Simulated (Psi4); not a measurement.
# USCAN/aug-cc-pVDZ (sweep point 1) run of N2H3 (hydrazinyl radical)

Aim: the energy change on altering one bond length of N2H3 (hydrazinyl radical) at USCAN/aug-cc-pVDZ (sweep point 1), from 2 runs. Input form: a Python script.

Program for the calculation: Psi4 1.11.

**1. The molecule**

N2H3 has 5 atoms, charge 0, and is taken as a doublet. As SMILES, `[NH]N`. The coordinates come from a GFN2-xTB relaxation. This is one conformer, not always the lowest.

Bond lengths: N1–N2 1.335 Å, N1–H3 1.020 Å, N2–H4 1.011 Å, N2–H5 1.017 Å. Angles: N1–N2–H4 112.8°, N1–N2–H5 121.7°, N2–N1–H3 109.8°, H4–N2–H5 116.1°.

**2. A single-point energy at USCAN/aug-cc-pVDZ (sweep point 1)**

Contents of h3n2.py:

```python
import psi4

psi4.set_memory(1600000000)
psi4.set_num_threads(1)
psi4.set_output_file('run.log', False)

mol = psi4.geometry("""
0 2
N     -0.174970    -0.805480     0.447260
N     -0.126270     0.251970    -0.365880
H      0.751750    -0.989150     0.831090
H     -1.043070     0.577800    -0.638700
H      0.592550     0.964850    -0.273770
units angstrom
symmetry c1
""")

psi4.set_options({
    'reference': 'uks',
    'puream': True,
    'scf_type': 'pk',
    'dft_radial_points': 99,
    'dft_spherical_points': 590,
    'maxiter': 150,
})

E = psi4.energy("scan/aug-cc-pVDZ")
print(f'total energy {E:.8f} hartree = {E * 27.211386:.5f} eV')
```

Command:

```sh
$ python h3n2.py
```

run.log:

```text
[...]
  Running in c1 symmetry.
[...]
  Nuclear repulsion =   36.700927742292535
[...]
  Multiplicity = 2
[...]
  Nalpha       = 9
  Nbeta        = 8
[...]
    Number of basis functions: 73
[...]
   @UKS iter   1:  -110.95815324229524   -2.03961e-01   9.73329e-03 DIIS/ADIIS
[...]
   @UKS iter  10:  -111.20380982278866   -1.93603e-08   3.67195e-07 DIIS
[...]
   @S^2 Observed:                7.557514207E-01
[...]
    Orbital Energies [Eh]
    ---------------------
    Alpha Occupied:
       1A    -14.223252     2A    -14.186085     3A     -0.954126
       4A     -0.707653     5A     -0.522591     6A     -0.450034
       7A     -0.362796     8A     -0.260209     9A     -0.158146
    Alpha Virtual:
      10A     -0.006126    11A      0.020668    12A      0.036670
      13A      0.093664    14A      0.101492    15A      0.114088
      16A      0.131434    17A      0.141755    18A      0.150507
      19A      0.161029    20A      0.184732    21A      0.206618
      22A      0.226712    23A      0.265876    24A      0.278479
      25A      0.304647    26A      0.354816    27A      0.376881
[...]
  @UKS Final Energy:  -111.20380982278866
   => Energetics <=
    Nuclear Repulsion Energy =             36.7009277422925351
    One-Electron Energy =                -222.8029848600839102
    Two-Electron Energy =                  89.7479607115710536
    DFT Exchange-Correlation Energy =     -14.8497134165683171
    Empirical Dispersion Energy =           0.0000000000000000
    VV10 Nonlocal Energy =                  0.0000000000000000
    Total Energy =                       -111.2038098227886564
[...]
 Multipole Moments:
 ------------------------------------------------------------------------------------
     Multipole            Electronic (a.u.)      Nuclear  (a.u.)        Total (a.u.)
 ------------------------------------------------------------------------------------
 L = 1.  Multiply by 2.5417464519 to convert [e a0] to [Debye]
 Dipole X            :         -0.1982637            0.6373496            0.4390859
 Dipole Y            :         -0.3107480            1.1710979            0.8603499
 Dipole Z            :          0.0251516           -0.1721823           -0.1470307
 Magnitude           :                                                    0.9770448
[...]
```

The script printed:

```text
total energy -111.20380982 hartree = -3026.00979 eV
```

Wall time 40 s (1 thread of AMD EPYC 7R43 (Zen 3), shared host); peak memory 1 GiB.

**3. The distorted shape at the same level**

Contents of job.py:

```python
import psi4

psi4.set_memory(1600000000)
psi4.set_num_threads(1)
psi4.core.set_output_file('run.log', False)

mol = psi4.geometry("""
0 2
N     -0.638321    -0.713647     0.255349
N     -0.589621     0.343803    -0.557791
H      0.751750    -0.989150     0.831090
H     -1.506421     0.669633    -0.830611
H      0.129199     1.056683    -0.465681
units angstrom
symmetry c1
""")

psi4.set_options({
    'basis': 'aug-cc-pVDZ',
    'reference': 'uks',
    'puream': True,
    'scf_type': 'pk',
    'dft_radial_points': 99,
    'dft_spherical_points': 590,
    'maxiter': 150,
})

result, w = psi4.energy("scan", return_wfn=True)
print(f'total energy {result:.8f} hartree = {result * 27.211386:.5f} eV')
for k, v in sorted(psi4.core.scalar_variables().items()):
    print(f'{k:45s} {v:18.10f}')
```

Command:

```sh
$ python job.py
```

run.log:

```text
[...]
  Running in c1 symmetry.
[...]
  Nuclear repulsion =   35.104342212862718
[...]
  Multiplicity = 2
[...]
  Nalpha       = 9
  Nbeta        = 8
[...]
    Number of basis functions: 73
[...]
   @UKS iter   1:  -110.82915098313111   -2.10565e-01   1.03483e-02 ADIIS/DIIS
[...]
   @UKS iter  12:  -111.13054819492525   -4.48023e-07   8.09273e-07 DIIS
[...]
   @S^2 Observed:                7.661542553E-01
[...]
    Orbital Energies [Eh]
    ---------------------
    Alpha Occupied:
       1A    -14.228223     2A    -14.226356     3A     -0.955046
       4A     -0.681892     5A     -0.517082     6A     -0.409435
       7A     -0.365502     8A     -0.260357     9A     -0.160708
    Alpha Virtual:
      10A     -0.066991    11A     -0.001764    12A      0.034419
      13A      0.075115    14A      0.091754    15A      0.101338
      16A      0.117118    17A      0.139412    18A      0.144307
      19A      0.159148    20A      0.176052    21A      0.199542
      22A      0.208465    23A      0.254721    24A      0.268717
      25A      0.298100    26A      0.327819    27A      0.363145
[...]
  @UKS Final Energy:  -111.13054819492525
   => Energetics <=
    Nuclear Repulsion Energy =             35.1043422128627185
    One-Electron Energy =                -219.6061376966747503
    Two-Electron Energy =                  88.0764952514892911
    DFT Exchange-Correlation Energy =     -14.7052479626025150
    Empirical Dispersion Energy =           0.0000000000000000
    VV10 Nonlocal Energy =                  0.0000000000000000
    Total Energy =                       -111.1305481949252538
[...]
 Multipole Moments:
 ------------------------------------------------------------------------------------
     Multipole            Electronic (a.u.)      Nuclear  (a.u.)        Total (a.u.)
 ------------------------------------------------------------------------------------
 L = 1.  Multiply by 2.5417464519 to convert [e a0] to [Debye]
 Dipole X            :         -0.7992019            1.0294894            0.2302876
 Dipole Y            :         -0.1726640            1.0933784            0.9207144
 Dipole Z            :         -0.2324670           -0.0097656           -0.2422326
 Magnitude           :                                                    0.9795019
[...]
```

The script printed:

```text
total energy -111.13054819 hartree = -3024.01624 eV
CURRENT ENERGY                                   -111.1305481949
CURRENT REFERENCE ENERGY                         -111.1305481949
DD SOLVATION ENERGY                                 0.0000000000
DFT FUNCTIONAL TOTAL ENERGY                      -111.1305481949
DFT TOTAL ENERGY                                 -111.1305481949
DFT VV10 ENERGY                                     0.0000000000
DFT XC ENERGY                                     -14.7052479626
GRID ELECTRONS ALPHA                                9.0000000144
GRID ELECTRONS BETA                                 7.9999999992
GRID ELECTRONS TOTAL                               17.0000000136
NUCLEAR REPULSION ENERGY                           35.1043422129
ONE-ELECTRON ENERGY                              -219.6061376967
PCM POLARIZATION ENERGY                             0.0000000000
PE ENERGY                                           0.0000000000
SCF ITERATION ENERGY                             -111.1305481949
SCF ITERATIONS                                     12.0000000000
SCF TOTAL ENERGY                                 -111.1305481949
TWO-ELECTRON ENERGY                                88.0764952515
XC GRID RADIAL POINTS                              99.0000000000
XC GRID SPHERICAL POINTS                          590.0000000000
XC GRID TOTAL POINTS                           283629.0000000000
```

It took 48 s on 1 thread of AMD EPYC 7R43 (Zen 3), shared host; peak memory 1 GiB.

**4. What came out**

Level: USCAN/aug-cc-pVDZ (sweep point 1).

| quantity | value |
| --- | --- |
| first shape: total energy | -111.20381 Eh |
| first shape: dipole moment | 2.48 D |
| first shape: HOMO energy (highest over α and β) | -4.30 eV |
| first shape: LUMO energy (lowest over α and β) | -1.60 eV |
| first shape: ⟨S²⟩ | 0.756 |
| distorted shape: total energy | -111.13055 Eh |
| distorted shape: dipole moment | 2.49 D |
| distorted shape: HOMO energy (highest over α and β) | -4.37 eV |
| distorted shape: LUMO energy (lowest over α and β) | -1.82 eV |
| distorted shape: ⟨S²⟩ | 0.766 |
| energy change with the N1–H3 bond stretched from 1.020 to 1.530 Å | 1.994 eV |

**Reading.** With the N1–H3 bond stretched from 1.020 to 1.530 Å the energy rises by 1.99 eV (192 kJ/mol). The first shape isn't relaxed at this level, so the change isn't measured from a minimum.
